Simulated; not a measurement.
Debugging a polarisability from point charges of H3PS, SMILES PS (the Python package of the program (0.2.0)).

Script `h3ps.py`:
```python
# -*- coding: utf-8 -*-
"""Response of H3PS to a pair of distant point charges."""

import dft as az
import numpy as np

mol = (
    az.Crystal.molecule()
    .atom("P", (-0.6081, -0.4777, 0.3761))
    .atom("S", (0.4107, 1.191, -0.44))
    .atom("H", (0.3176, -1.4192, 0.234))
    .atom("H", (-1.2683, -0.8141, -0.814))
    .atom("H", (1.198, 1.4464, 0.6024))
)

model = (
    mol.calculation()
    .basis(gaussian="def2-SVP")
    .functional("cam_b3lyp")
    .forces()
)
# charges +q and -q at -R and +R make a nearly even field 2 k q / R^2 at the centre
centre = np.mean([site.position_ang for site in mol.cartesian_sites], axis=0)
field = 2 * 14.399645 * 3.0 / 25.0 ** 2


def dipole(axis, sign):
    arm = 25.0 * np.eye(3)[axis]
    pair = [{"charge": sign * 3.0, "position_ang": (centre - arm).tolist()}, {"charge": -sign * 3.0, "position_ang": (centre + arm).tolist()}]
    deck = model.input().set(az.key.basis.gaussian.point_charges, pair)
    return np.array(az.Session.from_dict(deck).execute().report["charge_distribution"]["dipole_moment_e_ang"])


print(f"field {field:.4f} V/A")
alpha = np.array([(dipole(axis, 1) - dipole(axis, -1)) / (2 * field) * 14.399645 for axis in range(3)])
print("polarisability tensor (A^3)")
print(np.array2string(alpha, precision=3, suppress_small=True))
print(f"mean {np.trace(alpha) / 3:.3f} A^3 = {np.trace(alpha) / 3 / 0.14818471:.2f} bohr^3")
```

Output of `python h3ps.py`:
```text
field 0.1382 V/A
Traceback (most recent call last):
  File "h3ps.py", line 35, in <module>
    alpha = np.array([(dipole(axis, 1) - dipole(axis, -1)) / (2 * field) * 14.399645 for axis in range(3)])
                       ~~~~~~^^^^^^^^^
  File "h3ps.py", line 31, in dipole
    return np.array(az.Session.from_dict(deck).execute().report["charge_distribution"]["dipole_moment_e_ang"])
                    ^^^^^^^^^^^^^^^^^^^^^^^^^^^^^^^^^^
AttributeError: 'dft.Session' object has no attribute 'execute'
```

Why does it end like this?

The fault: a session has to be planned before it's executed. The correction:

```diff
--- before
+++ after
@@ -30,3 +30,3 @@
     deck = model.input().set(az.key.basis.gaussian.point_charges, pair)
-    return np.array(az.Session.from_dict(deck).execute().report["charge_distribution"]["dipole_moment_e_ang"])
+    return np.array(az.Session.from_dict(deck).plan().execute().report["charge_distribution"]["dipole_moment_e_ang"])
```

After the fix:

Output of `python h3ps.py`:
```text
field 0.1382 V/A
polarisability tensor (A^3)
[[ 4.903  1.322  0.312]
 [ 1.321  6.124 -0.493]
 [ 0.314 -0.483  4.521]]
mean 5.183 A^3 = 34.98 bohr^3
```

Notes:
- The geometry is a force-field or estimated start, not a minimum of this method, and the basis set is short of its limit. The field of two point charges is only nearly even.
- Without diffuse functions polarisabilities are unreliable, as a rule too low, and they change with the bond lengths of this unrelaxed start.
- Finished in 8.1 s on 1 thread of Arm Neoverse V1, with other jobs on the host, peak memory 0.17 GiB.
